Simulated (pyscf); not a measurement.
7 silicon, germanium or tin steps of one kind (insertion, closed-shell): barrier in kcal/mol, from the separated reactants or the lowest minimum found. Single points on ωB97X-D3(BJ)/def2-SVP structures (PySCF, gas phase). Functionals in def2-TZVP; the last column is ωB97M-D3(BJ)/def2-TZVP. Rows were drawn at random from the steps of this kind and element class whose saddle was verified and whose references are stable.

| step | PBE | B3LYP-D3(BJ) | r²SCAN | ωB97M-D3(BJ) |
|---|---|---|---|---|
| H₃C–SnH₃ + GeH₂ [singlet] → H₃C–GeH₂–SnH₃ | 32.5 | 39.1 | 33.0 | 41.8 |
| Cl–C:–Cl [singlet] + SiH₄ -> H₃Si–CH(Cl)–Cl | 0.3 | 2.8 | -0.3 | 4.6 |
| GeH₂ [singlet] + H₃C–OH → HO–CH₂–GeH₃ | … | 24.1 | 15.3 | 28.0 |
| HO–Si:–OH [singlet] + HO–SiH₃ → HO–SiH₂–SiH(OH)–OH | 13.9 | 19.4 | 13.4 | 21.1 |
| :Ge=Se [singlet] + H₂Se → Se=GeH–SeH | 26.4 | 33.3 | 27.8 | 40.9 |
| :Ge=Se [singlet] + HF -> F–GeH=Se | … | 38.3 | 31.9 | 40.8 |
| H₃Si–Si(SiH₃)(SiH₃)–Cl + F–C:–F [singlet] → F–C(F)(SiH₃)–Si(SiH₃)(SiH₃)–Cl | 3.2 | 8.7 | 2.2 | 12.7 |

Task: What belongs in the gaps?

Result: 
- GeH₂ [singlet] + H₃C–OH → HO–CH₂–GeH₃, PBE: 16.0
- :Ge=Se [singlet] + HF -> F–GeH=Se, PBE: 30.1

Differences from the last column (kcal/mol): PBE: mean -9.7, median -9.6, mean size 9.7, lower in 7 of 7; B3LYP-D3(BJ): mean -3.5, median -2.7, mean size 3.5, lower in 7 of 7; r²SCAN: mean -9.5, median -8.9, mean size 9.5, lower in 7 of 7. PBE is closest for row 2 (4.3 kcal/mol apart) and farthest for row 5 (14.5 kcal/mol). PBE, r²SCAN and M06-2X carry no added dispersion term. The last column is a level with limits of its own. Each barrier is that of the saddle found. Elements up to Kr have no core potential and no relativistic terms here. Elements past Kr carry the def2 core potentials, without spin-orbit coupling.
